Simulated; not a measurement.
Born–Oppenheimer molecular dynamics of CH$_{5}$B (7 atoms, charge 0, multiplicity 1). It starts from a relaxed structure.

These are results of RKS PBE-D4/def2-SVP, not measurements.

* ensemble: NVT, Langevin thermostat
* time step: 1 fs
* steps asked: 150
* set temperature: 1000 K
* friction: 0.005 /fs
* seed: 97992

First frame:

```xyz
7
Properties=species:S:1:pos:R:3
B -0.017 0.021 -0.013
H 0.004 0.242 1.187
H 1.024 -0.319 -0.550
C -1.352 0.073 -0.810
H -1.743 -0.970 -0.676
H -2.136 0.736 -0.393
H -1.256 0.216 -1.905
```

Question: What does the run give?

Answer: The run went to its last step.

| Quantity | Value |
| --- | --- |
| steps done | 150 |
| time covered | 150 fs |
| mean temperature over the second half | 836 K |
| spread of the potential energy over the second half | 24.6 meV per atom |
| mean potential energy of the second half above the start | 84.4 meV per atom |

The mean temperature of the second half is 16 % below the set value. A run of 0.15 ps of so small a system gives no equilibrium averages.

Question: What happens to the structure?

Answer: The same pairs are bonded in the first frame and the last. Pairs count as bonded within 1.25 times the sum of covalent radii (0.12 Å more for H–H). The details hang on the random start.

Question: How do temperature and energy run in time?

Answer: 
```
time (fs)  T (K)  potential energy less start (eV)
        0    857                             0.000
       13    517                             0.309
       26    725                             0.323
       39    464                             0.469
       52    454                             0.625
       65   1017                             0.353
       78   1306                             0.262
       91    717                             0.802
      104    697                             0.707
      117    797                             0.607
      130    745                             0.630
      143    646                             0.714
```

The run took 110 s on 1 thread of Arm Neoverse V2, with other jobs on the host, peak memory 0.089 GiB.
